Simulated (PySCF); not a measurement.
## Deuteron quadrupole couplings in `[H]/N=C\CC`

Species: C₃H₇N.
Z-matrix (Å and degrees, PBE0-D3(BJ)/def2-SVP geometry), rows numbered from 1:
```
C 
C   1  1.5249
C   2  1.5014  1  112.56
N   3  1.2668  2  128.34  1   122.31
H   1  1.1015  2  111.21  3    56.78
H   1  1.1001  2  111.21  3   176.64
H   1  1.1007  2  111.18  3   -63.03
H   2  1.1034  1  110.87  3   122.74
H   2  1.1052  1  109.26  3  -119.93
H   3  1.1069  2  114.81  1   -57.18
H   4  1.0282  3  109.84  2     0.30
```

Level: PBE0/pcSseg-1 (PySCF, non-relativistic); Q(2H) = 0.00286 b; rigid geometry, the same for H and D, with no vibrational averaging.

Question: Rank these positions by the coupling χzz of a deuteron there, largest first.
A. H10 (hydrogen on a C=N carbon)
B. H11 (N–H hydrogen)
C. H8 (methylene hydrogen)
D. H7 (methyl hydrogen)

Answer: B (244 kHz), D (195 kHz), C (190 kHz), A (185 kHz).

What are Vzz, η and χzz (234.96 MHz × Q × Vzz) at all hydrogens?

```tsv
atom	bonded to	bond length (Å)	Vzz (au)	η	χzz (kHz)
H5	C1	1.101	0.2894	0.03	194
H6	C1	1.100	0.2928	0.02	197
H7	C1	1.101	0.2899	0.03	195
H8	C2	1.103	0.2827	0.04	190
H9	C2	1.105	0.2806	0.02	189
H10	C3	1.107	0.2756	0.03	185
H11	N4	1.028	0.3632	0.01	244
```

Average by the element that carries the hydrogen.

on C: 192 kHz over 6 positions, mean bond length 1.103 Å; on N: 244 kHz over 1 position, mean bond length 1.028 Å.

One conformer (not necessarily the lowest) at the PBE0-D3(BJ)/def2-SVP geometry, without solvent, vibrations or thermal averaging. With a basis this small, the couplings can be 20 % off.

The PBE0/pcSseg-1 NMR shielding run behind this (11 atoms in its input) took 7.3 s of wall time on one thread of Intel Xeon Platinum 8488C, with a peak memory of 0.5 GiB. The host was shared with other jobs, which can slow a run.
